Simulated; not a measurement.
## bcc Ca (high-temperature phase)

All values below come from PBE-D3(BJ) (PAW).

Settings: plane-wave cutoff 500 eV, scalar-relativistic PAW data made under PBE.

Cell (relaxed at this level):

```
Ca
1.0
   -2.15579     2.15579     2.15579
    2.15579    -2.15579     2.15579
    2.15579     2.15579    -2.15579
Ca
1
Direct
  0.00000   0.00000   0.00000
```

equilibrium volume per atom: 40.08 Å³/atom
lattice parameter a: 4.312 Å

Note: symmetry holds this phase in the static calculation, where it need not be a minimum.

Computed values are for the static lattice.

Computing time: roughly 40 core-seconds.
